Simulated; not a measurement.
**Wurtzite CdS: surface energy of the (10-10) face (lowest termination tried) by level of theory**

No measured value is used here.

| level (code) | value (J/m²) |
|---|---|
| PBE | 0.32 |
| PBEsol | (withheld) |
| r²SCAN | 0.42 |

Question: Complete the blanks.

Answer: 
- PBEsol, value (J/m²): 0.39

Computed faces are unreconstructed. Each level is taken at its own relaxed cell. The program's density-functional and Hartree–Fock values are scalar-relativistic unless marked +SOC, with PAW data made under PBE.
